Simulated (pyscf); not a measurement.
## Four-centre exchange: H₃C–CH₂–Zn–OH + hydrogen (H₂) -> HO–ZnH + ethane (H₃C–CH₃)

Gas phase, singlet surface, charge 0. Bonds broken: Zn1–C2, H11–H12. Bonds formed: Zn1–H11, C2–H12. PySCF, gas phase, ωB97X-D3(BJ)/def2-SVP geometries.

Transition state (Å):

```xyz
12

Zn    -2.4349     0.4312     0.9196
C     -0.3018     0.2925     0.6879
C     -0.0649     0.7265    -0.7635
O     -3.9238    -0.2974     0.2598
H     -0.1784    -0.7978     0.8217
H      0.4600     0.7440     1.3506
H      0.9717     0.5514    -1.0993
H     -0.7271     0.1882    -1.4630
H     -0.2656     1.8039    -0.8988
H     -3.7426    -1.0326    -0.3359
H     -2.0147     1.7641     2.0158
H     -1.1828     1.2109     1.5582
```

One imaginary mode, 1646i cm⁻¹; descent along it reached the two sides named.

```tsv
bond	change	reactant side (Å)	saddle	product side
Zn1–C2	breaks	1.938	2.150	3.1
H11–H12	breaks	0.764	1.099	2.9
Zn1–H11	forms	3.1	1.776	1.521
C2–H12	forms	5.1	1.542	1.104
```

Electronic energies relative to the separated reactants (kcal/mol):

| level | barrier | reaction energy | reverse barrier |
|---|---|---|---|
| ωB97X-D3(BJ)/def2-TZVP | 46.2 | -11.6 | 57.8 |
| PBE/def2-TZVP | 42.9 | -11.5 | 54.4 |
| r²SCAN/def2-TZVP | 42.6 | -11.8 | 54.4 |
| B3LYP-D3(BJ)/def2-TZVP | 47.1 | -12.2 | 59.3 |
| PBE0-D3(BJ)/def2-TZVP | 42.8 | -12.2 | 55.0 |
| M06-2X/def2-TZVP | 45.8 | -10.9 | 56.6 |
| ωB97M-D3(BJ)/def2-TZVP | 46.2 | -13.3 | 59.5 |
| HF/def2-TZVP | 56.2 | -19.9 | 76.1 |

With ωB97M-D3(BJ)/def2-TZVP energies and thermal terms (ideal gas, 1 atm, RRHO with modes under 100 cm⁻¹ raised to 100, one conformer, R ln 2 for rigid chiral ones), in kcal/mol:

```
T (K)   ΔH‡   ΔG‡     ΔH     ΔG
-----  ----  ----  -----  -----
298    46.3  54.9  -10.8  -11.6
600    45.5  64.0  -12.3  -11.7
900    45.3  73.3  -13.4  -11.2
1200   45.6  82.6  -14.1  -10.3
```

At the saddle there is also a short H–Zn contact that neither side keeps. A second saddle found between these sides lies higher; a lower one than that shown may still exist. The H₃C–CH₂–Zn–OH geometry keeps one soft imaginary mode (26i cm⁻¹), so it is not quite a minimum. Elements up to Kr have no core potential and no relativistic terms here.
